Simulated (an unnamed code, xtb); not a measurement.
**Isomers of C6H8 in order of energy**

10 gas-phase structures of C6H8, from a drawn sample of its isomers (lower ones may exist). Each was relaxed with GFN2-xTB:

A. `CC1C=CC=C1`, a singlet
B. `C/C=C1/C=CC1`, a singlet
C. `C1=CCCC=C1`, a singlet
D. `C1=C[C@H]2CC[C@@H]12`, a singlet
E. `C=C1CC=CC1`, a singlet
F. `CC1=CCC=C1`, a singlet
G. `C/C=C1\C=CC1`, a singlet
H. `CC1=CC=CC1`, a singlet
I. `C=C1C=CCC1`, a singlet
J. `C1=CCC=CC1`, a singlet

Problem. Make a reasoned guess at their ranking by r2SCAN-D4/def2-SVP single-point energy.

Solution. Calculated order at r2SCAN-D4/def2-SVP: F (0.000), H (0.002), C (0.067), J (0.089), I (0.122), A (0.173), E (0.368), B (1.285), G (1.295), D (1.688) eV. Less than 1 kcal/mol parts F and H; C and J; J and I; B and G, so the order within those pairs means little.

Energies above the lowest of each column, in eV; the last columns are at B3LYP-D3(BJ)/def2-SVP geometries and were run for some of them only (a dash: not run or not comparable):

```csv
structure,GFN2-xTB,HF/STO-3G,r2SCAN-D4/def2-SVP,B3LYP-D3(BJ)/def2-SVP,CCSD(T)/def2-SVP + ΔMP2/def2-TZVPP
F,0.008,0.019,0.000,0.000,0.000
H,0.000,0.008,0.002,0.001,0.012
C,0.171,0.009,0.067,0.009,0.058
J,0.218,0.000,0.089,0.020,0.067
I,0.160,0.090,0.122,0.092,–
A,0.192,0.178,0.173,–,–
E,0.282,0.213,0.368,–,–
B,1.225,1.520,1.285,–,–
G,1.234,1.524,1.295,–,–
D,1.020,0.952,1.688,–,–
```

CCSD(T)/def2-SVP + ΔMP2/def2-TZVPP puts F lowest of those it was run on, with H within 1 kcal/mol; HF/STO-3G picks J. Flexible structures stand in one conformer each, not always the lowest. Frequencies (GFN2-xTB) were run for C, F, H, J alone. ΔMP2 is the change of the MP2 energy from the smaller to the larger basis.

Over these structures GFN2-xTB departs from r2SCAN-D4/def2-SVP by 0.129 eV on average once a common shift is removed. The r2SCAN-D4/def2-SVP energy: about 1.1 s on a shared host (unnamed code).

Hardware used for the timed runs behind this: 2 threads of AMD EPYC 9R45 (Zen 5). The machines were shared with other jobs. The unnamed code was a development build.
